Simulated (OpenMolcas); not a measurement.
**triplet NO+: a chain of runs**

We compute a single-point energy (UHF/STO-3G), then the energy (CASSCF(4,4)/STO-3G), then the energy (CASPT2(4,4)/STO-3G), then the energy (SC-NEVPT2(4,4)/STO-3G), then a single-point energy (MRCI(4,4)/STO-3G) of triplet NO+. 

Program for the calculation: OpenMolcas 26.06.

## 1. The system as given

The species is NO+ (2 atoms), meant as a triplet with charge +1. SMILES of the parent species: `N#[O+]`. The bond length is the one measured for the parent species. That shape belongs to the parent species and isn't relaxed for this state.

Bond lengths: N1–O2 1.063 Å.

## 2. The energy at UHF/STO-3G (run 1)

mol.xyz

```xyz
2

N      0.000000     0.000000     0.000000
O      0.000000     0.000000     1.063220
```

step1.inp

```
>>> EXPORT MOLCAS_PRINT=2

&gateway
 baslib=$CurrDir
 coord=mol.xyz
 basis=STO-3G
 group=NoSym

&seward

&scf
 uhf
 charge=1
 spin=3
 scramble=0.25
 prorbitals=1 1
```

The basis set STO-3G is read from a file made from the Basis Set Exchange's data (not shown).

On the command line:

```
$ export MOLCAS_MEM=1860
$ pymolcas step1.inp > step1.log
```

Output:

```text
--- Start Module: gateway ---
[...]
--- Stop Module: gateway /rc=_RC_ALL_IS_WELL_ ---
--- Start Module: seward ---
[...]
      Basis functions           10
--- Stop Module: seward /rc=_RC_ALL_IS_WELL_ ---
--- Start Module: scf ---
[...]
       Convergence after  24 Iterations
[...]
::    Total SCF energy                               -126.9582048327
[...]
      Total spin, S                                     1.0678522707
[...]
      Total electronic charge=   14.000000
      Total            charge=    1.000000
[...]
      Dipole Moment (debye):
      Origin of the operator (angstrom)=    0.0000    0.0000    0.5669
                   X= -3.9901E-06               Y=  1.6543E-06               Z= -1.8856E+00           Total=  1.8856E+00
      Center of Charge (angstrom)
[...]
--- Stop Module: scf /rc=_RC_ALL_IS_WELL_ ---
[...]
```

Wall time 1.9 s (1 thread of Arm Neoverse V1, shared host); peak memory 0.37 GiB.

## 3. The energy at CASSCF(4,4)/STO-3G (run 2)

mol.xyz is that of step 2.

step2.inp

```
&gateway
 baslib = $CurrDir
 coord = mol.xyz
 basis = STO-3G
 group = NoSym

&seward

&rasscf
 fileorb = $CurrDir/step1.UnaOrb
 spin = 3
 nactel = 4 0 0
 inactive = 5
 ras2 = 4
 orblisting = Nothing
```

The basis set STO-3G is read from a file made from the Basis Set Exchange's data (not shown).

On the command line:

```
$ export MOLCAS_MEM=1860
$ pymolcas step2.inp > step2.log
```

Output:

```text
--- Start Module: gateway ---
[...]
--- Stop Module: gateway /rc=_RC_ALL_IS_WELL_ ---
--- Start Module: seward ---
[...]
      Basis functions           10
--- Stop Module: seward /rc=_RC_ALL_IS_WELL_ ---
--- Start Module: rasscf ---
[...]
      Number of active orbitals                  4
[...]
      Spin quantum number                      1.0
[...]
      Active orbitals                            4
[...]
      Number of CSFs                            15
[...]
      Number of root(s) required                 1
[...]
      Convergence after 12 iterations
[...]
      printout of CI-coefficients larger than  0.05 for root  1
      energy=    -126.997667
      conf/sym  1111     Coeff  Weight
             1  2uu0  -0.96706 0.93521
             6  uduu   0.09318 0.00868
             9  uudu  -0.05380 0.00289
            10  uuud  -0.07608 0.00579
            15  0uu2   0.21101 0.04453
      Natural orbitals and occupation numbers for root  1
      sym 1:   1.890679   1.000000   1.000000   0.109321
      ************************************************************************************************************************
      *                                                    Final results                                                     *
[...]
::    RASSCF root number  1 Total energy:   -126.99766718
[...]
      Total electronic charge=   14.000000
      Total            charge=    1.000000
[...]
      Dipole Moment (debye):
      Origin of the operator (angstrom)=    0.0000    0.0000    0.5669
                   X=  6.3101E-08               Y= -4.7575E-06               Z= -1.8445E+00           Total=  1.8445E+00
      Center of Charge (angstrom)
[...]
--- Stop Module: rasscf /rc=_RC_ALL_IS_WELL_ ---
[...]
```

It took 1.8 s on 1 thread of Arm Neoverse V1, shared host; peak memory 0.37 GiB.

## 4. A single-point energy at CASPT2(4,4)/STO-3G (run 3)

mol.xyz is that of step 3.

step3.inp

```
&GATEWAY
  BasLib=$CurrDir
  Coord=mol.xyz
  Basis=STO-3G
  Group=NoSym

&SEWARD

&RASSCF
  FileOrb=$CurrDir/step2.RasOrb
  Spin=3
  Nactel=4 0 0
  Inactive=5
  Ras2=4
  OrbListing=Nothing

&CASPT2
  Imaginary=0.1
  Frozen=2
```

The basis set STO-3G is read from a file made from the Basis Set Exchange's data (not shown).

On the command line:

```
$ export MOLCAS_MEM=1860
$ pymolcas step3.inp > step3.log
```

Output:

```text
--- Start Module: gateway ---

                                              &GATEWAY

                       available to each process: 1.9 GB of memory, 1 thread

 Basis Set     1 Label: N.STO-3G
 Basis set is read from library:.
 basistype.tbl is not found

 Basis Set     2 Label: O.STO-3G
 Basis set is read from library:.
 basistype.tbl is not found

++    Symmetry information:
      ---------------------

                    Character Table for C1

                             E
                    a        1  x, y, xy, Rz, z, xz, Ry, yz, Rx, I
--

++    Basis set information:
      ----------------------

      Basis set label: N.STO-3G.........

[... 84 lines left out ...]
      Nuclear repulsion energy =   27.87186452
[... 84 lines left out ...]
      Note: transformation to natural orbitals
[... 4 lines left out ...]
      conf/sym  1111     Coeff  Weight
[... 13 lines left out ...]
++    Final optimization conditions:
[... 16 lines left out ...]
::    RASSCF root number  1 Total energy:   -126.99766718
[... 59 lines left out ...]
      Natural orbitals for root   1 are written to the RASORB.1 file
[... 53 lines left out ...]
      Imaginary shift                            0.10
[... 11 lines left out ...]
++ CASPT2 computation for group   1

********************************************************************************
 Multi-State initialization phase begins for group   1
--------------------------------------------------------------------------------
********************************************************************************
 Compute H0 matrices for state    1
--------------------------------------------------------------------------------
--------------------------------------------------------------------------------
 H0 matrices have been computed.

********************************************************************************
  CASPT2 EQUATION SOLUTION
--------------------------------------------------------------------------------
 Invalid disk address                    -8
 I/O error in DaFile_checkarg
 Unit =                    45

--- Stop Module: caspt2 /rc=-6 ---

.########################.
.# Non-zero return code #.
.########################.

    Timing: Wall=1.56 User=1.15 System=0.39
```

It took 1.8 s on 1 thread of Arm Neoverse V1, shared host; peak memory 0.37 GiB.

The run ended with an error.

## 5. A single-point energy at SC-NEVPT2(4,4)/STO-3G (run 4)

mol.xyz is that of step 4.

step4.input

```
&GATEWAY
 BasLib = $CurrDir
 Coord = mol.xyz
 Basis = STO-3G
 Group = NoSym

&SEWARD

&RASSCF
 FileOrb = $CurrDir/step2.RasOrb
 Spin = 3
 Nactel = 4 0 0
 Inactive = 5
 Ras2 = 4
 OrbListing = Nothing

&CASPT2
 SC-NEVPT2
 Frozen = 2
```

The basis set STO-3G is read from a file made from the Basis Set Exchange's data (not shown).

On the command line:

```
$ export MOLCAS_MEM=1860
$ pymolcas step4.input > step4.log
```

Output:

```text
--- Start Module: gateway ---
[...]
--- Stop Module: gateway /rc=_RC_ALL_IS_WELL_ ---
[...]
      Basis functions           10
[...]
--- Start Module: rasscf ---
[...]
      Number of active orbitals                  4
[...]
      Spin quantum number                      1.0
[...]
      Active orbitals                            4
[...]
      Number of CSFs                            15
[...]
      Number of root(s) required                 1
[...]
      Convergence after  4 iterations
[...]
      printout of CI-coefficients larger than  0.05 for root  1
      energy=    -126.997667
      conf/sym  1111     Coeff  Weight
             1  2uu0  -0.96706 0.93521
             6  uduu   0.09318 0.00868
             9  uudu  -0.05380 0.00289
            10  uuud  -0.07608 0.00579
            15  0uu2   0.21101 0.04453
      Natural orbitals and occupation numbers for root  1
      sym 1:   1.890678   1.000000   1.000000   0.109322
      ************************************************************************************************************************
      *                                                    Final results                                                     *
[...]
::    RASSCF root number  1 Total energy:   -126.99766718
[...]
      Total electronic charge=   14.000000
      Total            charge=    1.000000
[...]
      Dipole Moment (debye):
      Origin of the operator (angstrom)=    0.0000    0.0000    0.5669
                   X=  2.5480E-07               Y= -1.4691E-06               Z= -1.8445E+00           Total=  1.8445E+00
      Center of Charge (angstrom)
[...]
--- Stop Module: rasscf /rc=_RC_ALL_IS_WELL_ ---
--- Start Module: caspt2 ---
[...]
 ###    WARNING: User changed nr of frozen orbitals.                         ###
 ###############################################################################
[...]
      E2 (Variational):          -0.0627178975
[...]
      E2 (Variational):          -0.0622157865
      Total energy:            -127.0598829634
[...]
      Reference weight:           0.97370
[...]
::    SC-NEVPT2 Root  1     Total energy:   -127.05988296
[...]
--- Stop Module: caspt2 /rc=_RC_ALL_IS_WELL_ ---
[...]
```

Wall time 1.8 s (1 thread of Arm Neoverse V1, shared host); peak memory 0.37 GiB.

## 6. The energy at MRCI(4,4)/STO-3G (run 5)

mol.xyz is that of step 5.

step5.input

```
* NO MRCI

&gateway
 baslib=$CurrDir
 coord=mol.xyz
 basis=STO-3G
 group=NoSym

&seward

&rasscf
 fileorb=$CurrDir/step2.RasOrb
 spin=3
 nactel=4 0 0
 inactive=5
 ras2=4
 orblisting=Nothing

&motra
 lumorb
 frozen=2

&guga
 electrons=10
 spin=3
 inactive=3
 active=4
 ciall=1

&mrci
 sdci
```

The basis set STO-3G is read from a file made from the Basis Set Exchange's data (not shown).

On the command line:

```
$ export MOLCAS_MEM=1860
$ pymolcas step5.input > step5.log
```

Output:

```text
--- Start Module: gateway ---
[...]
--- Stop Module: gateway /rc=_RC_ALL_IS_WELL_ ---
[...]
      Basis functions           10
[...]
      Number of active orbitals                  4
[...]
      Spin quantum number                      1.0
[...]
      Active orbitals                            4
[...]
      Number of CSFs                            15
[...]
      Number of root(s) required                 1
[...]
      Convergence after  4 iterations
[...]
      printout of CI-coefficients larger than  0.05 for root  1
      energy=    -126.997667
      conf/sym  1111     Coeff  Weight
             1  2uu0  -0.96706 0.93521
             6  uduu   0.09318 0.00868
             9  uudu  -0.05380 0.00289
            10  uuud  -0.07608 0.00579
            15  0uu2   0.21101 0.04453
      Natural orbitals and occupation numbers for root  1
      sym 1:   1.890678   1.000000   1.000000   0.109322
      ************************************************************************************************************************
      *                                                    Final results                                                     *
[...]
::    RASSCF root number  1 Total energy:   -126.99766718
[...]
      Dipole Moment (debye):
      Origin of the operator (angstrom)=    0.0000    0.0000    0.5669
                   X=  2.5480E-07               Y= -1.4691E-06               Z= -1.8445E+00           Total=  1.8445E+00
      Center of Charge (angstrom)
[...]
      *** WARNING: Default frozen orbitals is overwritten by user input.
      *** Default values:   2
[...]
--- Start Module: guga ---
[...]
--- Stop Module: guga /rc=_RC_ALL_IS_WELL_ ---
--- Start Module: mrci ---
[...]
       (But an ACPF correction will be computed)
       USE THE DEFAULT ACPF G-VALUE GFAC=  0.20000000000000001
[...]
                      CI ENERGY:  -127.08074689
[...]
                ACPF CORRECTION:    -0.00545736
[...]
      Total electronic charge=   14.000000
      Total            charge=    1.000000
[...]
     ACPF CORRECTION:     -0.00545736
[...]
  CI State   1     Total energy:   -127.08074689     QDav:     -0.00693560     QACPF:     -0.00545736
[...]
--- Stop Module: mrci /rc=_RC_ALL_IS_WELL_ ---
[...]
```

It took 2.2 s on 1 thread of Arm Neoverse V1, shared host; peak memory 0.37 GiB.

## 7. Summary of results

| quantity | value |
| --- | --- |
| run 1, UHF/STO-3G: total energy | -126.95820 Eh |
| run 1, UHF/STO-3G: HOMO energy (highest over α and β) | -23.31 eV |
| run 1, UHF/STO-3G: LUMO energy (lowest over α and β) | -13.18 eV |
| run 1, UHF/STO-3G: ⟨S²⟩ | 2.208 |
| run 2, CASSCF(4,4)/STO-3G: total energy | -126.99767 Eh |
| run 4, SC-NEVPT2(4,4)/STO-3G: total energy | -127.05988 Eh |
| run 5, MRCI(4,4)/STO-3G: total energy | -127.08075 Eh |
| run 3, CASPT2(4,4)/STO-3G | no result (crashed) |

What this shows: ⟨S²⟩ (run 1, UHF/STO-3G) is 2.21 where a pure triplet has 2.00: the reference is spin-contaminated. 1 of the 5 runs did not end normally.
